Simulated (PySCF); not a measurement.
The electron affinity along the halogens

All values are computed (PySCF 2.14, energy differences of UHF-based or UKS calculations, no spin-orbit coupling). Values in eV. The last column holds reference values (measured affinities from photodetachment; the arrow runs from anion to atom). Unmarked ones compare directly (S terms, centres of terms, or small fine structure); those marked * lie between the lowest fine-structure levels and include a spin-orbit shift.

| element | configurations | UHF | LDA | PBE | PBE0 | r2SCAN | SCS-MP2 (valence) | reference |
| --- | --- | --- | --- | --- | --- | --- | --- | --- |
| F (aug-cc-pV5Z, non-relativistic) | [Ne] → [He] 2s2 2p5 | 1.175 | 4.129 | 3.660 | 3.237 | 3.304 | 3.570 | 3.401 |
| Cl (aug-cc-pV(5+d)Z, non-relativistic) | [Ar] → [Ne] 3s2 3p5 | 2.368 | 3.931 | 3.650 | 3.566 | 3.602 | 3.677 | 3.613 * |
| I (aug-cc-pV5Z-PP with ECP28MDF, ECP) | [Xe] → [Kr] 4d10 5s2 5p5 | 2.293 | 3.504 | 3.244 | 3.233 | 3.254 | 3.281 | 3.059 * |
| At (aug-cc-pV5Z-PP with ECP60MDF, ECP) | [Rn] → [Xe] 4f14 5d10 6s2 6p5 | 2.114 | 3.340 | 3.068 | 3.046 | 3.050 | 3.060 | 2.416 * |

Fill in the row of Br (aug-cc-pV5Z-PP with ECP10MDF, ECP) ([Kr] → [Ar] 3d10 4s2 4p5).

UHF 2.335; LDA 3.712; PBE 3.439; PBE0 3.392; r2SCAN 3.449; SCS-MP2 (valence) 3.468; reference 3.364 * (eV).

The highest occupied level of the anion is positive for F⁻ at LDA, PBE, r2SCAN; Cl⁻ at LDA, PBE, r2SCAN; Br⁻ at PBE, so there the basis helps to hold the electron.

"Valence" correlates the outer s and p shells and, in groups 3 to 12 and the f block, the outer d or f shell, open or full, or the next shell where the ion has no valence electron left; the wider scheme adds the next inner shell.
